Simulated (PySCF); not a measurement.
Gas-phase reaction: 4 (CH3)2Si ⇌ c-Si3H6 + C4H6 (cyclic) + Si(CH3)4

Energies from PySCF (xtb for GFN2), thermal terms from the rigid-rotor harmonic-oscillator model, ideal gas at 1 bar. † marks an energy on the PBE0/def2-TZVP geometry and frequencies; other levels use their own. MP2 and CCSD(T) freeze the core. All species are closed-shell singlets. (CH3)2Si, c-Si3H6: computed as isolated molecules; such fragments, hydroxides, amides, oligomers or adducts are transient or little studied in the gas. MP2 isn't extrapolated to the basis-set limit. CCSD(T) isn't extrapolated to the basis-set limit.

```tsv
level	ΔH°(298 K), kJ
CCSD(T)/def2-SVP†	(withheld)
GFN2-xTB	(withheld)
HF/def2-TZVP†	-349
MP2/def2-SVP†	-417
PBE/def2-SVP	(withheld)
PBE0/def2-SVP†	-430
PBE0/def2-TZVP	-411
ωB97M-V/def2-TZVP†	-347
ωB97X-V/def2-TZVP†	(withheld)
```

Question: Some entries are withheld; supply them.

Answer: 
- CCSD(T)/def2-SVP†, ΔH°(298 K), kJ: -377
- GFN2-xTB, ΔH°(298 K), kJ: -313
- PBE/def2-SVP, ΔH°(298 K), kJ: -417
- ωB97X-V/def2-TZVP†, ΔH°(298 K), kJ: -415
